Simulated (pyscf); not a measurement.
HO–W(F)(F)(F)(F)–F (SMILES [OH][W]([F])([F])([F])([F])[F]) + HCl (SMILES Cl) → H₂O (SMILES O) + F–W(F)(F)(F)(F)–Cl (SMILES [F][W]([F])([F])([F])([F])[Cl]) (four-centre exchange; singlet surface; O–W, Cl–H broken, H–O, Cl–W formed). Optimised with ωB97X-D3(BJ)/def2-SVP in PySCF. Energies in kcal/mol from the separated reactants.

| level | barrier | reaction energy |
|---|---|---|
| ωB97X-D3(BJ)/def2-TZVP | 22.2 | +2.3 |
| r²SCAN/def2-TZVP | … | … |
| B3LYP-D3(BJ)/def2-TZVP | 23.5 | +4.4 |
| PBE0-D3(BJ)/def2-TZVP | 20.5 | +3.7 |
| M06-2X/def2-TZVP | … | +6.2 |
| ωB97M-D3(BJ)/def2-TZVP | 24.5 | +5.9 |

Some entries are withheld; supply them.


- r²SCAN/def2-TZVP, barrier: 18.5
- r²SCAN/def2-TZVP, reaction energy: +3.8
- M06-2X/def2-TZVP, barrier: 21.7

The functionals in the table span 6.0 kcal/mol in this barrier, from r²SCAN to ωB97M-D3(BJ). On the product side the descent ends in an adduct with a O–W contact, 1.3 kcal/mol over the separated species and 18.6 kcal/mol under the saddle at ωB97X-D3(BJ)/def2-TZVP. What is counted as broken (O–W) persists as a longer contact in the product adduct; parting that adduct is a step of its own. This is the saddle that the search found; another between the same sides may lie lower. Elements past Kr carry the def2 core potentials, without spin-orbit coupling.
